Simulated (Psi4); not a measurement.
# r2SCAN/aug-pcseg-2 (sweep point 3) run of OH− (hydroxide), part 2 of 2

Psi4 1.11. Earlier steps stand in the parts before.

## 3. Doublet neutral OH

File ho.py:

```python
import psi4

psi4.set_memory(1600000000)
psi4.set_num_threads(1)
psi4.core.set_output_file('output.dat', False)

m = psi4.geometry("""
0 2
O      0.411800    -0.131800     0.212500
H     -0.411800     0.131800    -0.212500
symmetry c1
""")

psi4.set_options({
    'reference': 'uks',
    'puream': True,
    'scf_type': 'pk',
    'dft_radial_points': 99,
    'dft_spherical_points': 590,
    'maxiter': 150,
})

e, wfn = psi4.energy("r2scan/aug-pcseg-2", molecule=m, return_wfn=True)
print(f'r2scan/aug-pcseg-2 energy: {e:.10f} Eh')
```

Command:

```console
$ python ho.py
```

output.dat:

```text
=> Loading Basis Set <=

    Name: AUG-PCSEG-2
    Role: ORBITAL
    Keyword: BASIS

         ---------------------------------------------------------
                                   SCF
                              UKS Reference
                        1 Threads,   1525 MiB Core
         ---------------------------------------------------------

  ==> Geometry <==

    Molecular point group: c1
    Full point group: C_inf_v

    Geometry (in Angstrom), charge = 0, multiplicity = 2:

       Center              X                  Y                   Z               Mass
    ------------   -----------------  -----------------  -----------------  -----------------
         O            0.000000000000     0.000000000000     0.057113674019    15.994914619570
         H           -0.000000000000    -0.000000000000    -0.906435452907     1.007825032230

  Running in c1 symmetry.

  Rotational constants: A = ************  B =     19.15140  C =     19.15140 [cm^-1]
  Rotational constants: A = ************  B = 574144.63699  C = 574144.63699 [MHz]
  Nuclear repulsion =    4.393567039872164

  Charge       = 0
  Multiplicity = 2
  Electrons    = 9
  Nalpha       = 5
  Nbeta        = 4

  ==> Algorithm <==

  SCF Algorithm Type is PK.
  DIIS enabled.
  MOM disabled.
  Fractional occupation disabled.
  Guess Type is SAD.
  Energy threshold   = 1.00e-06
  Density threshold  = 1.00e-06
  Integral threshold = 1.00e-12

  ==> Primary Basis <==

  Basis Set: AUG-PCSEG-2
    Blend: AUG-PCSEG-2
    Number of shells: 23
    Number of basis functions: 69
    Number of Cartesian functions: 80
    Spherical Harmonics?: true
    Max angular momentum: 3

  ==> DFT Potential <==

   => LibXC <=

    Version 7.1.2

   => Composite Functional: R2SCAN <=

    r2SCAN Meta-GGA XC Functional  (0.1021/acs.jpclett.0c02405)

    Deriv               =              1
    GGA                 =           TRUE
    Meta                =           TRUE

    Exchange Hybrid     =          FALSE
    MP2 Hybrid          =          FALSE

   => Exchange Functionals <=

    1.0000   XC_MGGA_X_R2SCAN

   => Correlation Functionals <=

    1.0000   XC_MGGA_C_R2SCAN

   => LibXC Density Thresholds  <==

    XC_MGGA_C_R2SCAN:  1.00E-15
    XC_MGGA_X_R2SCAN:  1.00E-11

   => Molecular Quadrature <=

    Radial Scheme          =       TREUTLER
    Pruning Scheme         =           NONE
    Nuclear Scheme         =       TREUTLER

    Blocking Scheme        =         OCTREE
    BS radius alpha        =              1
    Pruning alpha          =              1
    Radial Points          =             99
    Spherical Points       =            590
    Total Points           =         114710
    Total Blocks           =            915
    Max Points             =            256
    Max Functions          =             69
    Weights Tolerance      =       1.00E-15

  ==> Integral Setup <==

  Using in-core PK algorithm.
   Calculation information:
      Number of atoms:                   2
      Number of AO shells:              23
      Number of primitives:             36
      Number of atomic orbitals:        80
      Number of basis functions:        69

      Integral cutoff                 1.00e-12
      Number of threads:                 1

  Performing in-core PK
  Using 5834640 doubles for integral storage.
  We computed 38226 shell quartets total.
  Whereas there are 38226 unique shell quartets.

  ==> DiskJK: Disk-Based J/K Matrices <==

    J tasked:                  Yes
    K tasked:                   No
    wK tasked:                  No
    Memory [MiB]:              570
    Schwarz Cutoff:          1E-12

  Cached 100.0% of DFT collocation blocks in 0.561 [GiB].

  Minimum eigenvalue in the overlap matrix is 6.2517391276E-04.
  Reciprocal condition number of the overlap matrix is 1.1925969506E-04.
    Using symmetric orthogonalization.

  ==> Pre-Iterations <==

  SCF Guess: Superposition of Atomic Densities via on-the-fly atomic UHF (no occupation information).

   -------------------------
    Irrep   Nso     Nmo
   -------------------------
     A         69      69
   -------------------------
    Total      69      69
   -------------------------

  ==> Iterations <==

                        Total Energy        Delta E     RMS |[F,P]|

   @UKS iter SAD:   -75.34500715924133   -7.53450e+01   0.00000e+00
   @UKS iter   1:   -75.67249017524172   -3.27483e-01   5.75044e-03 DIIS/ADIIS
   @UKS iter   2:   -75.61284186551238    5.96483e-02   8.06185e-03 DIIS/ADIIS
   @UKS iter   3:   -75.73016674675414   -1.17325e-01   3.12494e-04 DIIS/ADIIS
   @UKS iter   4:   -75.73040156448243   -2.34818e-04   8.51568e-05 DIIS
   @UKS iter   5:   -75.73041791083108   -1.63463e-05   1.86697e-05 DIIS
   @UKS iter   6:   -75.73041900626028   -1.09543e-06   4.34336e-06 DIIS
   @UKS iter   7:   -75.73041910033146   -9.40712e-08   5.74056e-07 DIIS
  Energy and wave function converged.

  ==> Post-Iterations <==

   Electrons on quadrature grid:
      Nalpha   =    5.0000000004 ; deviation = 3.843e-10
      Nbeta    =    4.0000000006 ; deviation = 6.220e-10
      Ntotal   =    9.0000000010 ; deviation = 1.006e-09

   @Spin Contamination Metric:   3.919598947E-03
   @S^2 Expected:                7.500000000E-01
   @S^2 Observed:                7.539195989E-01
   @S   Expected:                5.000000000E-01
   @S   Observed:                5.000000000E-01

    Orbital Energies [Eh]
    ---------------------

    Alpha Occupied:

       1A    -19.029561     2A     -0.991182     3A     -0.447552
       4A     -0.393032     5A     -0.309896

    Alpha Virtual:

       6A     -0.004101     7A      0.064312     8A      0.072501
       9A      0.076748    10A      0.086230    11A      0.164233
      12A      0.167465    13A      0.172026    14A      0.224403
      15A      0.234301    16A      0.234865    17A      0.296811
      18A      0.306061    19A      0.314173    20A      0.393476
      21A      0.433319    22A      0.442345    23A      0.461500
      24A      0.462462    25A      0.564614    26A      0.583391
      27A      0.607209    28A      0.688649    29A      0.695480
      30A      0.695528    31A      0.752054    32A      0.771307
      33A      0.773308    34A      0.797725    35A      0.810501
      36A      0.902088    37A      1.239658    38A      1.263328
      39A      1.633850    40A      1.676595    41A      1.677515
      42A      1.748398    43A      1.968487    44A      2.006983
      45A      2.255304    46A      2.409077    47A      2.472546
      48A      3.177821    49A      3.730692    50A      3.731336
      51A      3.933603    52A      3.963065    53A      3.970490
      54A      4.101450    55A      4.102168    56A      4.465557
      57A      4.738616    58A      4.740358    59A      4.938636
      60A      4.950439    61A      5.441581    62A      6.148908
      63A      6.149470    64A      6.245612    65A      6.294301
      66A      6.299436    67A      6.341208    68A      7.086840
      69A      7.402378

    Beta Occupied:

       1A    -18.997941     2A     -0.907599     3A     -0.421745
       4A     -0.284776

    Beta Virtual:

       5A     -0.198975     6A      0.003669     7A      0.070268
       8A      0.083542     9A      0.090948    10A      0.092573
      11A      0.174525    12A      0.178370    13A      0.183449
      14A      0.232255    15A      0.245562    16A      0.248482
      17A      0.310173    18A      0.324956    19A      0.330741
      20A      0.409599    21A      0.450050    22A      0.454451
      23A      0.476102    24A      0.480997    25A      0.605327
      26A      0.610881    27A      0.630594    28A      0.714649
      29A      0.714751    30A      0.715547    31A      0.769242
      32A      0.796076    33A      0.796554    34A      0.821947
      35A      0.841045    36A      0.940295    37A      1.257999
      38A      1.279555    39A      1.660888    40A      1.728389
      41A      1.753205    42A      1.760363    43A      2.017483
      44A      2.021147    45A      2.281849    46A      2.494980
      47A      2.544196    48A      3.199149    49A      3.739633
      50A      3.740787    51A      3.955597    52A      3.961864
      53A      4.008664    54A      4.157967    55A      4.168915
      56A      4.461704    57A      4.748122    58A      4.749102
      59A      4.917166    60A      4.920493    61A      5.428537
      62A      6.245340    63A      6.267093    64A      6.279094
      65A      6.283996    66A      6.330120    67A      6.371811
      68A      7.088262    69A      7.386466

    Final Occupation by Irrep:
              A
    DOCC [     4 ]
    SOCC [     1 ]
    NA   [     5 ]
    NB   [     4 ]

  @UKS Final Energy:   -75.73041910033146

   => Energetics <=

    Nuclear Repulsion Energy =              4.3935670398721642
    One-Electron Energy =                -112.7127813349912060
    Two-Electron Energy =                  41.4479720619054746
    DFT Exchange-Correlation Energy =      -8.8591768671178937
    Empirical Dispersion Energy =           0.0000000000000000
    VV10 Nonlocal Energy =                  0.0000000000000000
    Total Energy =                        -75.7304191003314600

  UHF NO Occupations:
  HONO-2 :    3  A 1.9996570
  HONO-1 :    4  A 1.9987070
  HONO-0 :    5  A 1.0000000
  LUNO+0 :    6  A 0.0012930
  LUNO+1 :    7  A 0.0003430
  LUNO+2 :    8  A 0.0003234
  LUNO+3 :    9  A 0.0000014

Computation Completed

Properties will be evaluated at   0.000000,   0.000000,   0.000000 [a0]

Properties computed using the SCF density matrix

 Multipole Moments:

 ------------------------------------------------------------------------------------
     Multipole            Electronic (a.u.)      Nuclear  (a.u.)        Total (a.u.)
 ------------------------------------------------------------------------------------

 L = 1.  Multiply by 2.5417464519 to convert [e a0] to [Debye]
 Dipole X            :         -0.0000000           -0.0000000           -0.0000000
 Dipole Y            :          0.0000000           -0.0000000            0.0000000
 Dipole Z            :          0.2056194           -0.8494811           -0.6438617
 Magnitude           :                                                    0.6438617

 ------------------------------------------------------------------------------------

	total time  =          7 seconds =       0.12 minutes
```

On the terminal:

```text
r2scan/aug-pcseg-2 energy: -75.7304191003 Eh
```

Run time: 7.5 s. Hardware: 1 thread of Intel Xeon Platinum 8488C (Sapphire Rapids), shared host; peak memory 0.83 GiB.

## 4. Summary of results

What follows sums up all 2 parts.

At r2SCAN/aug-pcseg-2 (sweep point 3):

```
                                                          quantity         value
                                         singlet OH−: total energy  -75.79160 Eh
                                          singlet OH−: HOMO energy       1.88 eV
                                          singlet OH−: LUMO energy       3.74 eV
singlet OH−: HOMO–LUMO gap (to an unbound level, set by the basis)       1.86 eV
                                  doublet neutral OH: total energy  -75.73042 Eh
                                 doublet neutral OH: dipole moment        1.64 D
            doublet neutral OH: HOMO energy (highest over α and β)      -7.75 eV
             doublet neutral OH: LUMO energy (lowest over α and β)      -5.41 eV
                                          doublet neutral OH: ⟨S²⟩         0.754
               vertical detachment energy (to the doublet neutral)      1.665 eV
```

What this shows: Removing an electron at fixed nuclei costs 1.66 eV (38 kcal/mol). The negative HOMO energy of the first species, -1.88 eV, lies 3.54 eV below that difference. The HOMO (singlet OH−) lies at positive energy, 1.88 eV, as semi-local functionals often give for anions; only total energies tell whether the electron is bound.
